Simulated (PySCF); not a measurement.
Species: methyl propanoate, C4H8O2.
SMILES with atom numbers: `[CH3:1][CH2:2][C:3](=[O:4])[O:5][CH3:6]` (hydrogens: H7, H8, H9 on C1; H10, H11 on C2; H12, H13, H14 on C6)

All values: wB97X-D/pcSseg-2 (PySCF, non-relativistic), on one gas-phase PBE0-D3(BJ)/def2-TZVP geometry that isn't relaxed in the solvent. The solvent is an IEF-PCM continuum (Bondi radii, 1.10 Å for H, scaled by 1.2). Specific hydrogen bonds and non-electrostatic terms are outside this model.

Gas phase at wB97X-D/pcSseg-2: HOMO -9.91 eV, LUMO 2.24 eV, dipole 1.80 D.

Problem. What does the continuum do to the energy, the frontier levels and the dipole at wB97X-D/pcSseg-2 in chloroform?

Solution. 
```tsv
solvent	ε	E(solvent) − E(gas) (kcal/mol)	polarisation term (kcal/mol)	distortion of the solute (kcal/mol)	HOMO (eV)	LUMO (eV)	dipole (D)
chloroform	4.711	-3.76	-4.16	0.40	-10.06	2.20	2.25
```

The polarisation term is half the interaction of the solute with the surface charges that it induces; the rest is the cost of distorting the solute's density. The sum is the electrostatic part of solvation alone.

Problem. Which radius a makes the point-dipole formula ΔE = −[(ε − 1)/(2ε + 1)]·μ²/a³ give the value in chloroform, with the gas-phase dipole?

Solution. μ = 0.710 au and |ΔE| = 0.00600 Eh give a = 1.64 Å; the farthest nucleus lies 3.41 Å from the centroid of the nuclei, so such a sphere wouldn't even hold the nuclei. The formula assumes a rigid point dipole at the centre of a sphere.

The values belong to the conformer `[CH3:1][CH2:2][C:3](=[O:4])[O:5][CH3:6]`: C1–C2–C3–O4 0°, C2–C3–O5–C6 180°.

wB97X-D is run here without its empirical dispersion term; that term would change no orbital, density or response property at a fixed geometry.

Run times: of two timed runs behind this (wB97X-D/pcSseg-2 NMR shielding; inputs of 14 atoms), the shorter took 44 s of wall time and the longer 45 s, on 2 threads of AMD EPYC 7R43. The hosts were shared with other jobs.
